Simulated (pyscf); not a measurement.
Routes from F–SiH₂–F (SMILES F[SiH2]F) + NH₃ (SMILES N)

Candidate steps break at most two bonds and form at most two. Each was searched with GFN2-xTB (tblite) first. Optimised with ωB97X-D3(BJ)/def2-SVP in PySCF. Energies: ωB97M-D3(BJ)/def2-TZVP, kcal/mol, from the separated reactants, singlet surface; ΔG‡ with ideal gas, 1 atm, RRHO with modes under 100 cm⁻¹ raised to 100, one conformer, R ln 2 for chiral ones without a mode under 150 cm⁻¹.

| products | type | ΔE‡ | ΔE | ΔG‡ 298 K | ΔG‡ 900 K | ν‡ (cm⁻¹) |
|---|---|---|---|---|---|---|
| HF + H₂N–SiH₂–F | four-centre exchange | 22.2 | +19.2 | 31.7 | 53.1 | 751i |
| H₂N–SiH(F)–F + H₂ | four-centre exchange | 33.5 | -14.0 | 41.6 | 61.7 | 1498i |

Row 1: On the reactant side the descent ends in an adduct with a N–Si contact, 1.3 kcal/mol over the separated species and 20.3 kcal/mol under the saddle at ωB97X-D3(BJ)/def2-TZVP. On the product side the descent ends in a bound adduct, 8.6 kcal/mol under the separated species and 11.6 kcal/mol under the saddle at ωB97X-D3(BJ)/def2-TZVP. Row 2: On the reactant side the descent ends in an adduct with a N–Si contact (not fully relaxed), 8.4 kcal/mol under the separated species and 41.9 kcal/mol under the saddle at ωB97X-D3(BJ)/def2-TZVP. 

Plain bond fissions and candidates not yet searched are not listed, and one of them may be faster. Each barrier is that of the saddle found; lower ones may exist.
